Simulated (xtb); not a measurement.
xtb input (GFN2-xTB):

```bash
xtb mol.xyz --gfn 2 --ohess tight --chrg 0 --uhf 2
```
mol.xyz:
```
3

C     -0.05378830    -0.00229261    -0.01285138
N      1.10022347     0.01260206    -0.00704767
H     -1.11988316     0.00019372    -0.02913005
```

End of the output:

```
   ------------------------------------------------------------------------

         :::::::::::::::::::::::::::::::::::::::::::::::::::::
         ::                  THERMODYNAMIC                  ::
Note: The following floating-point exceptions are signalling: IEEE_DENORMAL
normal termination of xtb
         :::::::::::::::::::::::::::::::::::::::::::::::::::::
         :: total free energy          -5.331800667187 Eh   ::
         ::.................................................::
         :: total energy               -5.322976075604 Eh   ::
         :: zero point energy           0.012191335766 Eh   ::
         :: G(RRHO) w/o ZPVE           -0.021015927349 Eh   ::
         :: G(RRHO) contrib.           -0.008824591583 Eh   ::
         :::::::::::::::::::::::::::::::::::::::::::::::::::::

optimized geometry written to: xtbopt.xyz

           -------------------------------------------------
          | TOTAL ENERGY               -5.322976075604 Eh   |
          | TOTAL ENTHALPY             -5.306981262617 Eh   |
          | TOTAL FREE ENERGY          -5.331800667187 Eh   |
          | GRADIENT NORM               0.000310013787 Eh/α |
          | HOMO-LUMO GAP               1.682667435631 eV   |
           -------------------------------------------------

------------------------------------------------------------------------
------------------------------------------------------------------------
 total:
 SCF:
 ANC optimizer:
 analytical hessian:
```
